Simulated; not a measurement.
# Energy profile

The step: CH₃NOS ([NH2][C]([OH])[S]) + H₂O → CH₃NOS ([NH2][C]([O])[SH]) + H₂O; bonds formed: H1–O7, S5–H6; bonds broken: H1–O2, H6–O7 (atoms numbered as in the saddle structure below).

```xyz
10
angstrom
H -0.5353 -1.3836 -0.2440
O 0.6795 -0.7901 -0.2055
C 0.5212 0.4076 0.1360
N 1.6059 1.1864 0.2508
S -1.0202 1.1307 0.4724
H -1.6725 -0.3451 0.1509
O -1.6180 -1.5137 -0.1516
H 2.5121 0.7850 0.0832
H 1.5193 2.1424 0.5407
H -1.9921 -1.6195 -1.0328
```

Electronic energies by CCSD(T) at an estimated basis limit (MP2 extrapolated from triple and quadruple zeta, plus CCSD(T) − MP2 in triple zeta), on PBE0-D4/def2-TZVP structures; CH₅NO₂S, singlet; no counterpoise correction. Basis: def2-TZVPP and def2-QZVPP; cores frozen in the correlated methods. Extrapolation: Hartree–Fock as exp(−7.88 √X), correlation as X^−2.97.

Task: Give the profile in eV, counted from the separated reactants. (To be estimated.)

Result: Computed:
| point | eV |
| --- | --- |
| separated: CH₃NOS (linked as [NH2][C]([OH])[S]; H1, O2, C3, N4, S5, H8, H9; singlet) + H₂O (H6, O7, H10; singlet) | 0.000 |
| start structure | -0.485 |
| saddle | 0.119 |
| end structure | -0.380 |
| separated: H₂O (H1, O7, H10; singlet) + CH₃NOS (linked as [NH2][C]([O])[SH]; O2, C3, N4, S5, H6, H8, H9; singlet) | -0.030 |

T1 diagnostic: at most 0.016.

For scale, one of the runs: CCSD(T)/def2-TZVPP, 236 basis functions, launched by `dft run in.yaml --threads 4 --pin off --events-out ev --progress --plain --max-ram 9574MiB`. The run took 100 s on 4 CPU threads of an AMD EPYC 7R43 (shared host), with 4.6 GiB of host memory at its peak.
